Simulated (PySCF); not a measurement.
# Broadened absorption spectrum of ethoxyacetaldehyde

Compound: ethoxyacetaldehyde, C₄H₈O₂.
SMILES: `CCOCC=O`

Method used: PySCF, TDDFT PBE0/def2-SVPD, vertical, gas phase, core orbitals frozen in the response. One conformer (not necessarily the lowest) at the PBE0-D3(BJ)/def2-SVP geometry, without solvent, vibrations or thermal averaging. Torsions of this conformer, `[CH3:1][CH2:2][O:3][CH2:4][CH:5]=[O:6]`: C1–C2–O3–C4 178°, C2–O3–C4–C5 -77°, O3–C4–C5–O6 163°.

Each state is given a Gaussian of 0.25 eV full width at half maximum, with ε(max) = 2.175×10⁸ f / Δν̃ (Δν̃ the width in cm⁻¹). The width is an assumption, not a result. The curve ends short of the highest state used, and states not computed would add to its high-energy end.

(λ (nm), ε (L mol⁻¹ cm⁻¹)): (178.9, 284), (181.7, 65), (184.6, 5), (187.4, 0), (190.2, 0), (193.0, 0), (195.8, 0), (198.7, 2), (201.5, 20), (204.3, 82), (207.1, 175), (209.9, 207), (212.7, 141), (215.6, 56), (218.4, 14), (221.2, 2), (224.0, 0), (226.8, 0), (229.6, 0), (232.5, 0), (235.3, 0), (238.1, 0), (240.9, 0), (243.7, 0), (246.5, 0), (249.4, 0), (252.2, 0), (255.0, 0), (257.8, 0), (260.6, 0), (263.4, 0), (266.3, 0), (269.1, 0), (271.9, 0), (274.7, 0), (277.5, 0), (280.4, 0), (283.2, 1), (286.0, 3), (288.8, 6), (291.6, 12), (294.4, 19), (297.3, 28), (300.1, 35), (302.9, 38), (305.7, 36), (308.5, 30), (311.3, 23), (314.2, 15), (317.0, 9), (319.8, 5), (322.6, 3), (325.4, 1), (328.2, 1), (331.1, 0), (333.9, 0)

(1) Where are the band maxima, and which computed states make them?

(2) On this curve, what absorbance would a 10⁻⁵ mol/L sample give at 222 nm over a 1 cm path?

(3) Coming from long wavelengths, where does ε first pass 100 L mol⁻¹ cm⁻¹?

Answers

(1) 303 nm (4.09 eV), ε about 38, made up of S1 (100%); 209 nm (5.92 eV), ε about 210, made up of S2 (100%) (ε in L mol⁻¹ cm⁻¹; maxima over ε = 5, shares over 10%). At its high-energy end, 6.93 eV, the curve is still rising (ε about 280, from S3). The states used: S1 4.09 eV (f 0.0003); S2 5.92 eV (f 0.0019); S3 7.03 eV (f 0.0040); S4 7.31 eV (f 0.026); S5 7.40 eV (f 0.068); S6 7.53 eV (f 0.0095).

(2) 222 nm is 5.585 eV, where ε is about 1.3 L mol⁻¹ cm⁻¹, so A = ε c l ≈ 1.3e-05 (Beer–Lambert, with the gas-phase spectrum and the assumed width).

(3) At about 214 nm (5.80 eV), 1.71 eV above S1.

The run took 26 s wall (with the writing of density and orbital grids) on one thread, Intel Xeon at 2.60 GHz (x86_64), shared host with 128 logical CPUs at a one-minute load of 11, and the process peaked at 0.78 GiB of memory.
